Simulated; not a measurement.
`CCC(F)Cl` and `CCC(Cl)Cl` differ in one atom or group.

PBE0-D4/def2-TZVP geometries, multiplicity 1. Each molecule was computed in one conformer, which needn't be the lowest.

| property | `CCC(F)Cl` |
| --- | --- |
| LUMO energy (PBE/def2-TZVPP) / eV | -0.38 |
| HOMO–LUMO gap (PBE/def2-TZVPP) / eV | 6.79 |
| HOMO energy (ωB97M-V/def2-TZVPP) / eV | -10.96 |
| HOMO energy (B3LYP/def2-TZVPP) / eV | -8.38 |
| LUMO energy (B3LYP/def2-TZVPP) / eV | 0.37 |
| HOMO energy (PBE0/def2-TZVPP) / eV | -8.63 |

Task: Give the same properties after the change, and the shifts. (Estimate.)

Result: The calculation gave: 
| property | `CCC(Cl)Cl` | shift |
| --- | --- | --- |
| LUMO energy (PBE/def2-TZVPP) / eV | -0.94 | -0.56 |
| HOMO–LUMO gap (PBE/def2-TZVPP) / eV | 6.21 | -0.58 |
| HOMO energy (ωB97M-V/def2-TZVPP) / eV | -10.86 | 0.10 |
| HOMO energy (B3LYP/def2-TZVPP) / eV | -8.30 | 0.08 |
| LUMO energy (B3LYP/def2-TZVPP) / eV | -0.10 | -0.47 |
| HOMO energy (PBE0/def2-TZVPP) / eV | -8.57 | 0.06 |

With PBE0 the HOMO rises by 0.06 eV and the LUMO falls by 0.50 eV, so the gap narrows by about 0.56 eV. PBE moves the HOMO by 0.02 eV and ωB97M-V by 0.10 eV.

Positive LUMOs are unbound, so they and the gaps depend on the basis.

B3LYP here is the variant with VWN-RPA as its local correlation; programs differ in this.

Wall times of runs on species here (11 atoms): PBE0-D4/def2-TZVPP single point (2 runs), 3.3 to 4.7 s each; B97M-V/def2-TZVPP single point (2 runs), 10 to 15 s each; PBE0-D4/def2-TZVP relaxation (2 runs), 20 to 34 s each; PBE0-D4/def2-TZVP vibrational analysis (2 runs), 2.7 to 3.8 min each. They ran on 4 threads of Arm Neoverse N1 or Arm Neoverse V1. The hosts were shared, so the times are rough. The program was a development build.
